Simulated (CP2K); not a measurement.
**CH5OSi (SMILES [CH2][SiH2]O) at GFN2-xTB**

What is the vertical ionisation energy of CH5OSi at GFN2-xTB? 

Program for the calculation: CP2K 2026.2.

1 further run of the same task is left out (set aside as unsound or not needed).

### Step 1. The system as given

The species is CH5OSi (8 atoms), meant as a doublet with charge 0. SMILES: `[CH2][SiH2]O`. The shape is that of a PBE0-D4/def2-TZVP optimisation. This is one conformer, not always the lowest.

Bond lengths: C1–Si2 1.840 Å, Si2–O3 1.650 Å, C1–H4 1.086 Å, C1–H5 1.087 Å, Si2–H6 1.485 Å, Si2–H7 1.490 Å, O3–H8 0.958 Å. Angles: C1–Si2–O3 112.2°, C1–Si2–H6 111.4°, C1–Si2–H7 108.0°, O3–Si2–H6 104.2°, O3–Si2–H7 111.6°, Si2–C1–H4 122.8°, Si2–C1–H5 122.5°, Si2–O3–H8 117.1°, H6–Si2–H7 109.4°, H4–C1–H5 114.6°.

### Step 2. A single-point energy at GFN2-xTB

The input, calc.inp:

```
&GLOBAL
    PROJECT calc
    RUN_TYPE ENERGY
    PRINT_LEVEL MEDIUM
&END GLOBAL

&FORCE_EVAL
    METHOD QS
    &DFT
        CHARGE 0
        MULTIPLICITY 2
        SPIN_POLARIZED T
        ! Quickstep
        &QS
            METHOD XTB
            EPS_DEFAULT 1.0E-10
            &XTB
                GFN_TYPE TBLITE
                &TBLITE
                    METHOD GFN2
                &END TBLITE
                CHECK_ATOMIC_CHARGES F
            &END XTB
        &END QS
        ! isolated system
        &POISSON
            PERIODIC NONE
            POISSON_SOLVER ANALYTIC
        &END POISSON
        ! SCF settings
        &SCF
            SCF_GUESS ATOMIC
            EPS_SCF 1.0E-06
            MAX_SCF 150
            ADDED_MOS 4
            &DIAGONALIZATION
                ALGORITHM STANDARD
            &END DIAGONALIZATION
            &MIXING
                METHOD DIRECT_P_MIXING
                ALPHA 0.4
            &END MIXING
            &SMEAR ON
                METHOD FERMI_DIRAC
                ELECTRONIC_TEMPERATURE [K] 300
                FIXED_MAGNETIC_MOMENT 1.0
            &END SMEAR
        &END SCF
        &PRINT
            &MOMENTS
                PERIODIC F
                REFERENCE COM
                MAX_MOMENT 1
            &END MOMENTS
            &MO ON
                ENERGIES T
                OCCUPATION_NUMBERS T
                NDIGITS 6
                &EACH
                    QS_SCF 0
                &END EACH
                ADD_LAST NUMERIC
            &END MO
            &HIRSHFELD OFF
            &END HIRSHFELD
        &END PRINT
    &END DFT
    &SUBSYS
        ! box in angstrom
        &CELL
            ABC [angstrom] 11.2 10.7 11.4
            PERIODIC NONE
        &END CELL
        &COORD
            UNIT bohr
            C     -1.6279991     0.9785002    -1.4955293
            Si     1.2358809    -0.0098266     0.2099486
            O      0.5722091    -1.3689176     2.9373903
            H     -1.8345461     0.7876378    -3.5281187
            H     -3.2183926     1.8736635    -0.5542567
            H      2.8262744     2.1941610     0.9082024
            H      2.7041981    -1.7239971    -1.4736084
            H     -0.4833919    -2.8389356     2.8901471
        &END COORD
        &TOPOLOGY
            &CENTER_COORDINATES
            &END CENTER_COORDINATES
        &END TOPOLOGY
    &END SUBSYS
&END FORCE_EVAL
```

Launch:

```console
$ OMP_NUM_THREADS=1 cp2k.psmp -i calc.inp > calc.out 2>&1
```

What it wrote:

```text
CP2K| version string:                                       CP2K version 2026.2
 CP2K| Input file name                                                  calc.inp

 GLOBAL| Basis set file name                                           BASIS_SET
 GLOBAL| Potential file name                                           POTENTIAL
 GLOBAL| Coordinate file name                                      __STD_INPUT__
 GLOBAL| Method name                                                        CP2K
 GLOBAL| Project name                                                       calc
 GLOBAL| Run type                                                         ENERGY
 GLOBAL| FFT library                                                       FFTW3
 GLOBAL| Diagonalization library                                       ScaLAPACK
 GLOBAL| Global print level                                               MEDIUM
 GLOBAL| Total number of message passing processes                             1
 GLOBAL| Number of threads for this process                                    1
 GLOBAL| CPU model name                                                  UNKNOWN

 CELL| Volume [angstrom^3]:                                          1366.176000
 CELL| Vector a [angstrom]:      11.200     0.000     0.000   |a| =    11.200000
 CELL| Vector b [angstrom]:       0.000    10.700     0.000   |b| =    10.700000
 CELL| Vector c [angstrom]:       0.000     0.000    11.400   |c| =    11.400000
 CELL| Angle (b,c), alpha [degree]:                                    90.000000
 CELL| Angle (a,c), beta  [degree]:                                    90.000000
 CELL| Angle (a,b), gamma [degree]:                                    90.000000
 CELL| Numerically orthorhombic:                                             YES
 CELL| Periodicity                                                          NONE

 GENERATE|  Preliminary Number of Bonds generated:                             0
 GENERATE|  Achieved consistency in connectivity generation.

                  #####   #####        #     #   #     #       #
                 #     # #     #      #    ##### #     #   # #####  ####
                 #     # #           #       #   ###   #       #   #    #
                 #     #  #####     #        #   #  #  #   #   #   ######
                 #   # #       #   #         #   #   # #   #   #   #
                 #    #  #     #  #          #   #  #  # # #   #    #   #
                  #### #  #####  #           #   ###   ##  #   #     ###

                                   GFN2-xTB
                                 Version 0.0

 xTB| Parameter file                                             xTB1_parameters
 xTB| Basis expansion STO-NG                                                   6
 xTB| Basis expansion STO-NG for Hydrogen                                      4
 xTB| Repulsive pair potential accuracy                               0.1000E-09
 xTB| Repulsive enhancement factor                                      0.000000
 xTB| Halogen interaction potential                                            T
 xTB| Halogen interaction potential cutoff radius                         20.000
 xTB| Nonbonded interactions                                                   F
 xTB| vdW potential type:                                              DFTD3(BJ)
 xTB| D3 Dispersion: Parameter                                         dftd3.dat
 xTB| Huckel constants ks kp kd                        1.850     2.250     2.000
 xTB| Huckel constants ksp k2sh                                  2.080     2.850
 xTB| Mataga-Nishimoto exponent                                            2.000
 xTB| Repulsion potential exponent                                         1.500
 xTB| Coordination number scaling kcn(s) kcn(p) kc     0.006    -0.003    -0.005
 xTB| Electronegativity scaling                                           -0.007
 xTB| Halogen potential scaling kxr kx2                          1.300     0.440
 xTB| SCC mixer:                                                       AUTO
 xTB| tblite accuracy:                                                 1.000E+00
 xTB| tblite SCC mixer damping:                                            0.400
 xTB| tblite SCC mixer iterations:                                           250
 xTB| tblite SCC mixer memory:                                               250
 xTB| tblite SCC mixer solver:                                         GVD
 xTB| tblite SCC mixer omega0:                                         1.000E-02
 xTB| tblite SCC mixer min weight:                                     1.000E+00
 xTB| tblite SCC mixer max weight:                                     1.000E+05
 xTB| tblite SCC mixer weight factor:                                  1.000E-02

 ATOMIC KIND INFORMATION

  1. Atomic kind: C                                     Number of atoms:       1

     Orbital Basis Set                                                 C _STO-4G

       Number of orbital shell sets:                                           2
       Number of orbital shells:                                               2
       Number of primitive Cartesian functions:                                8
       Number of Cartesian basis functions:                                    4
       Number of spherical basis functions:                                    4
       Norm type:                                                              3

     AE Potential information for                                         Carbon
       Gaussian exponent of the core charge distribution:               3.373250
       Electronic configuration (s p d ...):                       2   2   0   0

[... 116 lines left out ...]
 Number of electrons:                                                          9
 Number of occupied orbitals:                                                  9
 Number of molecular orbitals:                                                13

 Number of orbital functions:                                                 22
 Number of independent orbital functions:                                     22

 SCF WAVEFUNCTION OPTIMIZATION

  Step     Update method      Time    Convergence         Total energy    Change
  ------------------------------------------------------------------------------
     1 TBLite/Diag 0.40E+00    0.0     0.55885550        -8.1218791607 -8.12E+00
     2 TBLite/Diag 0.40E+00    0.0     0.82948739        -9.1411286569 -1.02E+00
     3 TBLite/Diag 0.40E+00    0.0     0.80707463       -10.3881124464 -1.25E+00
     4 TBLite/Diag 0.40E+00    0.0     0.03511106       -10.4310280545 -4.29E-02
     5 TBLite/Diag 0.40E+00    0.0     0.01146046       -10.4393112445 -8.28E-03
     6 TBLite/Diag 0.40E+00    0.0     0.01783850       -10.4470944649 -7.78E-03
     7 TBLite/Diag 0.40E+00    0.0     0.01530134       -10.4490362766 -1.94E-03
     8 TBLite/Diag 0.40E+00    0.0     0.00254668       -10.4490278626  8.41E-06
     9 TBLite/Diag 0.40E+00    0.0     0.00120916       -10.4490494537 -2.16E-05
    10 TBLite/Diag 0.40E+00    0.0     0.00044301       -10.4490511575 -1.70E-06
    11 TBLite/Diag 0.40E+00    0.0     0.00014837       -10.4490513219 -1.64E-07
    12 TBLite/Diag 0.40E+00    0.0     0.00008581       -10.4490513906 -6.87E-08
    13 TBLite/Diag 0.40E+00    0.0     0.00002299       -10.4490513906  4.93E-11
    14 TBLite/Diag 0.40E+00    0.0     0.00001812       -10.4490513936 -3.02E-09
    15 TBLite/Diag 0.40E+00    0.0     0.00000249       -10.4490513936  2.92E-11
    16 TBLite/Diag 0.40E+00    0.0     0.00000157       -10.4490513936 -3.08E-11
    17 TBLite/Diag 0.40E+00    0.0     0.00000042       -10.4490513936 -1.31E-12

  *** SCF run converged in    17 steps ***

  Core Hamiltonian energy:                                    -10.57344278429279
  Repulsive potential energy:                                   0.09577507246157
  Electrostatic energy:                                         0.04610598822714
  Self-consistent dispersion energy:                           -0.00337231878048
  Non-self consistent dispersion energy:                        0.00000146580652
  Correction for halogen bonding:                               0.00000000000000
  Electronic entropic energy:                                  -0.00000000000000
  Fermi energy:                                                -0.26649839660650

  Total energy:                                               -10.44905139358559
  Total energy (extrapolated to T->0):                        -10.44905139358559

 MULLIKEN POPULATION ANALYSIS

 # Atom  Element  Kind  Atomic population (alpha,beta)   Net charge  Spin moment
      1   C          1           2.639159     1.546014    -0.185173     1.093144
      2   Si         2           1.756645     1.750907     0.492448     0.005738
      3   O          3           3.245214     3.237225    -0.482440     0.007989
[... 4 lines of this table left out ...]
      8   H          4           0.353760     0.354078     0.292162    -0.000318
 # Total charge and spin        10.000000     9.000000    -0.000000

 TB_DIPOLE| Dipole type                                             non-periodic
 TB_DIPOLE| Ref. Point [Bohr]      11.17610298      10.26671555      11.60919111
 TB_DIPOLE| Moment [a.u.]          -0.24202563      -0.25066432      -0.26122358
 TB_DIPOLE| Moment [Debye]         -0.61516774      -0.63712509      -0.66396406
 TB_DIPOLE| Derivative [a.u.]       0.00000000       0.00000000       0.00000000

 MO| ALPHA EIGENVALUES AND OCCUPATION NUMBERS
 MO|
 MO|  Index      Eigenvalue [a.u.]        Eigenvalue [eV]             Occupation
 MO|      1              -0.747612             -20.343561               1.000000
 MO|      2              -0.645846             -17.574360               1.000000
 MO|      3              -0.571646             -15.555272               1.000000
[... 18 lines of this table left out ...]
 MO|     22               0.717187              19.515655               0.000000
 MO| Sum:                                                              10.000000
 MO| E(Fermi):           -0.181868 a.u.         -4.948873 eV
 MO| Band gap:            0.212336 a.u.          5.777968 eV

 MO| BETA EIGENVALUES AND OCCUPATION NUMBERS
 MO|
 MO|  Index      Eigenvalue [a.u.]        Eigenvalue [eV]             Occupation
 MO|      1              -0.745006             -20.272641               1.000000
 MO|      2              -0.642636             -17.487008               1.000000
 MO|      3              -0.554057             -15.076661               1.000000
[... 9 lines of this table left out ...]
 MO|     13              -0.116385              -3.166985               0.000000
 MO| Sum:                                                               9.000000
 MO| E(Fermi):           -0.351129 a.u.         -9.554708 eV
 MO| Band gap:            0.080042 a.u.          2.178062 eV

 ENERGY| Total FORCE_EVAL ( QS ) energy [hartree]            -10.449051393585593

 MEMORY| Estimated peak process memory [MiB]                                 139

 -------------------------------------------------------------------------------
 ----                             MULTIGRID INFO                            ----
 -------------------------------------------------------------------------------
 total grid count     :           930              cutoff [a.u.]            1.00

 -------------------------------------------------------------------------------
 -                                                                             -
 -                                T I M I N G                                  -
 -                                                                             -
 -------------------------------------------------------------------------------
 SUBROUTINE                       CALLS  ASD         SELF TIME        TOTAL TIME
                                MAXIMUM       AVERAGE  MAXIMUM  AVERAGE  MAXIMUM
 CP2K                                 1  1.0    0.004    0.004    0.082    0.082
 qs_energies                          1  2.0    0.000    0.000    0.072    0.072
 scf_env_do_scf                       1  3.0    0.000    0.000    0.067    0.067
 scf_env_do_scf_inner_loop           17  4.0    0.007    0.007    0.067    0.067
 qs_scf_new_mos                      17  5.0    0.000    0.000    0.047    0.047
 calculate_dm_sparse                 36  6.0    0.000    0.000    0.028    0.028
 cp_dbcsr_plus_fm_fm_t               36  7.0    0.000    0.000    0.027    0.027
 dbcsr_multiply_generic              36  8.0    0.001    0.001    0.021    0.021
 make_m2s                            72  9.0    0.001    0.001    0.011    0.011
 copy_dbcsr_to_fm                    68  6.4    0.001    0.001    0.010    0.010
 qs_ks_update_qs_env                 17  5.0    0.000    0.000    0.010    0.010
 rebuild_ks_matrix                   17  6.0    0.000    0.000    0.009    0.009
 build_tblite_ks_matrix              17  7.0    0.008    0.008    0.009    0.009
 dbcsr_complete_redistribute        139  8.2    0.004    0.004    0.008    0.008
 qs_diis_b_step                      16  6.0    0.000    0.000    0.008    0.008
 -------------------------------------------------------------------------------

 -------------------------------------------------------------------------------
```

Wall time 0.48 s (1 thread of Arm Neoverse N1, shared host); peak memory 0.14 GiB.

[end of part 1 of 2]
